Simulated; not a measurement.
Job for the program: R-wB97X-V/def2-TZVPPD on C2H3N (SMILES CC#N). Files ending in .json are basis or fitting sets from the Basis Set Exchange.

Input:
```yaml
crystal:
  periodic: [false, false, false]
  atoms:
    - {symbol: C, position_ang: [0.83021832, -0.15009012, 4.63601023]}
    - {symbol: C, position_ang: [0.46010327, -0.03539093, 3.23570329]}
    - {symbol: N, position_ang: [0.17010732, 0.05454758, 2.12883207]}
    - {symbol: H, position_ang: [1.23913666, -1.14113514, 4.83354770]}
    - {symbol: H, position_ang: [1.58238751, 0.59850805, 4.88551818]}
    - {symbol: H, position_ang: [-0.04455499, 0.00359015, 5.26811276]}
basis:
  gaussian:
    orbitals: def2-TZVPPD.json
hamiltonian:
  xc: {name: wB97X-V}
scf: {lower_state_search: off}
```

The log:

```
WARN dft: RAYON_NUM_THREADS=1 ignored (pool sized by the plan → 1); use --threads N
Functional definition: wB97X-V
these checks for a lower state are left out or cut short: stability, starts, cluster_reference, orbital_swaps, neighbouring_geometries, increment
integrals: 0.06 GiB planned
704 factors; their error is unknown
integrals: 0.09 GiB planned
211 factors; integrals over basis functions are off by at most 2.0e-5 eV
mean field: 0.70 GiB planned
mean field evaluation 1: about -3609.2513 eV, gradient 4.1e1 eV
mean field evaluation 2: about -3609.0428 eV, gradient 4.4e1 eV
mean field evaluation 4: about -3612.6667 eV, gradient 1.6e0 eV
mean field evaluation 8: about -3612.6775 eV, gradient 9.1e-2 eV
mean field evaluation 16: about -3612.6693 eV, gradient 5.6e-6 eV
mean field -3612.66932461 eV, -132.7631489243 hartree, gradient 5.7e-6 eV, S^2 0.000000; 0 other end points of the search recorded, 0 dependent functions left out
reference -3612.66932296 eV, -132.7631488637 hartree; 11, 11 occupied and 151, 151 virtual orbitals, 704 factors
Total energy: -3612.66932296 eV, -132.7631488637 hartree
Checks for a lower state left out: stability, starts, cluster_reference, orbital_swaps, neighbouring_geometries, increment
```

The calculation finished and met its thresholds.

Cost: around 3 core-seconds (rough).
